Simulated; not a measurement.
Born–Oppenheimer molecular dynamics of AlClFH (4 atoms, charge 0, multiplicity 1). It starts at the highest image of a converged band. Of that band: Neighbouring images differ by up to 2.1 eV, so the band resolves the path poorly. A vibrational analysis at the climbing image gives one clearly imaginary mode, 1065i cm⁻¹: a first-order saddle point.

Computed with an electronic-structure code, RKS PBE0-D4/6-31G*.

| Item | Value |
| --- | --- |
| ensemble | NVE (velocity Verlet) |
| time step | 0.5 fs |
| steps asked | 200 |
| starting velocities drawn for | 300 K |
| seed | 9035 |

First frame:

```xyz
4
Properties=species:S:1:pos:R:3
Al -0.351 0.000 0.444
H 1.043 0.000 1.446
Cl 2.168 0.000 0.232
F -1.025 0.000 -1.062
```

**Question.** How far do the bonds stretch over the last three quarters of this one trajectory? (Pairs bonded in most of those frames.)

**Answer.** 
```json
{"bond": "Al1–F4", "mean (Å)": "1.676", "spread (Å)": "0.007", "shortest": "1.67", "longest": "1.69"}
{"bond": "H2–Cl3", "mean (Å)": "1.304", "spread (Å)": "0.078", "shortest": "1.19", "longest": "1.42"}
```

Mean temperature of the second half: 2993 K. The conserved energy stayed within 0.64 meV per atom of its start (net change 0.2 meV per atom), so the integration is sound. The system heated up, since it started high on the potential surface and ran downhill. A run of 0.1 ps of so small a system gives no equilibrium averages. The orbitals stay closed-shell, which can raise the energy where a bond breaks towards radicals; this wasn't checked here.

Time of the run: 3.8 min on 1 thread of Arm Neoverse V2 (shared host), peak memory 0.096 GiB.
